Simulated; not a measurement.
Molecular dynamics of H$_{8}$SSi$_{2}$

Input:

```yaml
crystal:
  periodic: [false, false, false]
  atoms:
    - { symbol: Si, position_ang: [-0.318207, 0.08494, 0.017006] }
    - { symbol: Si, position_ang: [-0.109874, 0.026975, 2.643473] }
    - { symbol: H, position_ang: [-1.112951, 0.079556, 3.771763] }
    - { symbol: H, position_ang: [0.677098, -1.248992, 2.746425] }
    - { symbol: H, position_ang: [0.783453, 1.232857, 2.710779] }
    - { symbol: H, position_ang: [1.15396, -0.015713, 0.437587] }
    - { symbol: H, position_ang: [-0.487391, 1.50785, -0.417964] }
    - { symbol: H, position_ang: [-0.387, -1.002997, -1.020074] }
    - { symbol: S, position_ang: [-2.843785, -0.088827, 0.309974] }
    - { symbol: H, position_ang: [-2.785736, -1.44469, 0.440271] }
    - { symbol: H, position_ang: [-1.447568, -0.003758, 1.42286] }
basis:
  gaussian: { orbitals: def2-SVP }
hamiltonian:
  xc: pbe
  dispersion: d4
md:
  timestep: 0.5
  n_steps: 200
  ensemble: nve
  temperature: 100.0
  initial_velocities: maxwell_boltzmann
  seed: 10387
```

Command:

```bash
$ dft run input.yaml --threads 2 --pin off --max-ram 3072MiB --backend cpu --events-out ev --progress --plain --runs-dir out
```

It starts at the highest image of a converged band. Of that band: Neighbouring images differ by up to 2.0 eV, so the band resolves the path poorly. A vibrational analysis at the climbing image gives one clearly imaginary mode, 989i cm⁻¹: a first-order saddle point.

Output, in part (step lines, the closing report, with atoms numbered from 0):

```
md step     0: t =     0.00 fs  T =   100.0 K  F+E_penalty+E_count = -26696.86625391 eV  E_kin = 0.116334 eV  conserved = -26696.74991991 eV  (24 SCF iters)
md step     1: t =     0.50 fs  T =    99.3 K  F+E_penalty+E_count = -26696.86548905 eV  E_kin = 0.115576 eV  conserved = -26696.74991274 eV  (29 SCF iters)
md step     2: t =     1.00 fs  T =    97.7 K  F+E_penalty+E_count = -26696.86354134 eV  E_kin = 0.113643 eV  conserved = -26696.74989810 eV  (29 SCF iters)
md step     3: t =     1.50 fs  T =    95.2 K  F+E_penalty+E_count = -26696.86062954 eV  E_kin = 0.110751 eV  conserved = -26696.74987845 eV  (29 SCF iters)
md step     4: t =     2.00 fs  T =    92.1 K  F+E_penalty+E_count = -26696.85704697 eV  E_kin = 0.107188 eV  conserved = -26696.74985850 eV  (29 SCF iters)
md step     5: t =     2.50 fs  T =    88.8 K  F+E_penalty+E_count = -26696.85309963 eV  E_kin = 0.103258 eV  conserved = -26696.74984167 eV  (28 SCF iters)
md step     6: t =     3.00 fs  T =    85.3 K  F+E_penalty+E_count = -26696.84904769 eV  E_kin = 0.099217 eV  conserved = -26696.74983087 eV  (29 SCF iters)
md step     7: t =     3.50 fs  T =    81.9 K  F+E_penalty+E_count = -26696.84505979 eV  E_kin = 0.095233 eV  conserved = -26696.74982726 eV  (28 SCF iters)
[... lines left out ...]
Total energy: -26698.48284713 eV, -981.1511477502 hartree
Atom 0 at    -0.692631     0.065036    -1.074517 Å, force    -2.585512     0.148159     1.065357 eV/Å
Atom 1 at     0.279232     0.058802     4.042094 Å, force     0.236412    -0.335668    -0.769081 eV/Å
Atom 2 at     1.731916     0.233969     4.402647 Å, force    -0.125788    -0.056866     0.332461 eV/Å
Atom 3 at     0.112101    -1.335634     3.468699 Å, force     0.052996     0.138528     0.068857 eV/Å
Atom 4 at     0.114509     1.018693     2.867056 Å, force    -0.347052    -0.083814     0.441709 eV/Å
Atom 5 at     0.260605    -0.956654    -0.544346 Å, force     0.027725    -0.079867    -0.093820 eV/Å
Atom 6 at    -0.335885     1.466941    -0.687625 Å, force     0.312386    -0.019474    -0.154474 eV/Å
Atom 7 at    -1.112965    -0.039897    -2.510162 Å, force     0.458174    -0.068168    -0.087056 eV/Å
Atom 8 at    -2.888925    -0.105648    -0.047887 Å, force     1.718397    -0.214975    -0.457361 eV/Å
Atom 9 at    -2.656121    -1.217202     0.727850 Å, force     0.093689     0.237113    -0.219478 eV/Å
Atom 10 at    -0.693671     0.136669     5.193114 Å, force     0.158572     0.335032    -0.127114 eV/Å
Dipole moment:     0.394712    -0.105319    -0.021271 e Å
```

The steps, from the saved trajectory:

```json
{"time (fs)": "0", "T (K)": "100", "potential energy less start (eV)": "0.000", "conserved less start (meV/atom)": "0.00"}
{"time (fs)": "3", "T (K)": "85", "potential energy less start (eV)": "0.017", "conserved less start (meV/atom)": "0.01"}
{"time (fs)": "6", "T (K)": "65", "potential energy less start (eV)": "0.041", "conserved less start (meV/atom)": "0.01"}
{"time (fs)": "9", "T (K)": "45", "potential energy less start (eV)": "0.064", "conserved less start (meV/atom)": "0.01"}
{"time (fs)": "12", "T (K)": "47", "potential energy less start (eV)": "0.062", "conserved less start (meV/atom)": "0.01"}
{"time (fs)": "15", "T (K)": "64", "potential energy less start (eV)": "0.042", "conserved less start (meV/atom)": "0.01"}
{"time (fs)": "18", "T (K)": "103", "potential energy less start (eV)": "-0.004", "conserved less start (meV/atom)": "0.01"}
{"time (fs)": "21", "T (K)": "171", "potential energy less start (eV)": "-0.083", "conserved less start (meV/atom)": "0.01"}
{"time (fs)": "24", "T (K)": "247", "potential energy less start (eV)": "-0.171", "conserved less start (meV/atom)": "-0.02"}
{"time (fs)": "27", "T (K)": "290", "potential energy less start (eV)": "-0.221", "conserved less start (meV/atom)": "0.02"}
{"time (fs)": "30", "T (K)": "415", "potential energy less start (eV)": "-0.366", "conserved less start (meV/atom)": "-0.02"}
{"time (fs)": "33", "T (K)": "511", "potential energy less start (eV)": "-0.478", "conserved less start (meV/atom)": "0.01"}
{"time (fs)": "36", "T (K)": "647", "potential energy less start (eV)": "-0.636", "conserved less start (meV/atom)": "0.01"}
{"time (fs)": "39", "T (K)": "853", "potential energy less start (eV)": "-0.876", "conserved less start (meV/atom)": "-0.02"}
{"time (fs)": "42", "T (K)": "1027", "potential energy less start (eV)": "-1.079", "conserved less start (meV/atom)": "0.02"}
{"time (fs)": "45", "T (K)": "1276", "potential energy less start (eV)": "-1.368", "conserved less start (meV/atom)": "-0.02"}
{"time (fs)": "48", "T (K)": "1467", "potential energy less start (eV)": "-1.590", "conserved less start (meV/atom)": "-0.02"}
{"time (fs)": "51", "T (K)": "1596", "potential energy less start (eV)": "-1.740", "conserved less start (meV/atom)": "-0.02"}
{"time (fs)": "54", "T (K)": "1647", "potential energy less start (eV)": "-1.801", "conserved less start (meV/atom)": "-0.04"}
{"time (fs)": "57", "T (K)": "1563", "potential energy less start (eV)": "-1.702", "conserved less start (meV/atom)": "0.00"}
{"time (fs)": "60", "T (K)": "1517", "potential energy less start (eV)": "-1.648", "conserved less start (meV/atom)": "0.00"}
{"time (fs)": "63", "T (K)": "1519", "potential energy less start (eV)": "-1.651", "conserved less start (meV/atom)": "0.00"}
{"time (fs)": "66", "T (K)": "1585", "potential energy less start (eV)": "-1.728", "conserved less start (meV/atom)": "0.01"}
{"time (fs)": "69", "T (K)": "1734", "potential energy less start (eV)": "-1.901", "conserved less start (meV/atom)": "-0.03"}
{"time (fs)": "72", "T (K)": "1806", "potential energy less start (eV)": "-1.984", "conserved less start (meV/atom)": "-0.01"}
{"time (fs)": "75", "T (K)": "1843", "potential energy less start (eV)": "-2.028", "conserved less start (meV/atom)": "-0.02"}
{"time (fs)": "78", "T (K)": "1833", "potential energy less start (eV)": "-2.016", "conserved less start (meV/atom)": "-0.01"}
{"time (fs)": "81", "T (K)": "1810", "potential energy less start (eV)": "-1.990", "conserved less start (meV/atom)": "0.01"}
{"time (fs)": "84", "T (K)": "1831", "potential energy less start (eV)": "-2.014", "conserved less start (meV/atom)": "-0.03"}
{"time (fs)": "87", "T (K)": "1772", "potential energy less start (eV)": "-1.946", "conserved less start (meV/atom)": "-0.02"}
{"time (fs)": "90", "T (K)": "1667", "potential energy less start (eV)": "-1.823", "conserved less start (meV/atom)": "-0.01"}
{"time (fs)": "93", "T (K)": "1553", "potential energy less start (eV)": "-1.690", "conserved less start (meV/atom)": "-0.01"}
{"time (fs)": "96", "T (K)": "1448", "potential energy less start (eV)": "-1.568", "conserved less start (meV/atom)": "0.02"}
{"time (fs)": "99", "T (K)": "1466", "potential energy less start (eV)": "-1.590", "conserved less start (meV/atom)": "0.00"}
```

All steps were run. The conserved energy stayed within 0.043 meV per atom of its start (net change -0.011 meV per atom), so the integration is sound. The kinetic energy rose, since the run started high on the potential surface and went downhill. It ends in pieces (H4SSi + H4Si), so much of that is their flight and rotation, not heat. A run of 0.1 ps of so small a system gives no equilibrium averages. The orbitals stay closed-shell, which can raise the energy where a bond breaks towards radicals; this wasn't checked here.

Between its relaxed ends the band would form Si1–S9, Si2–H11 and break Si1–Si2, S9–H11. These pairs go: Si1–S9 2.55 → 2.43 Å, Si2–H11 1.81 → 1.51 Å, Si1–Si2 2.64 → 5.21 Å, S9–H11 1.79 → 5.69 Å. In the last frame they stand as after the step (other bonds may differ from the relaxed reactants and products). It ends as H4SSi + H4Si. Pairs count as bonded within 1.25 times the sum of covalent radii (0.12 Å more for H–H).

Last frame:

```xyz
11
Properties=species:S:1:pos:R:3
Si -0.693 0.065 -1.075
Si 0.279 0.059 4.042
H 1.732 0.234 4.403
H 0.112 -1.336 3.469
H 0.115 1.019 2.867
H 0.261 -0.957 -0.544
H -0.336 1.467 -0.688
H -1.113 -0.040 -2.510
S -2.889 -0.106 -0.048
H -2.656 -1.217 0.728
H -0.694 0.137 5.193
```

The run took 4.5 min on 2 threads of Arm Neoverse V2 (shared host), peak memory 0.14 GiB.
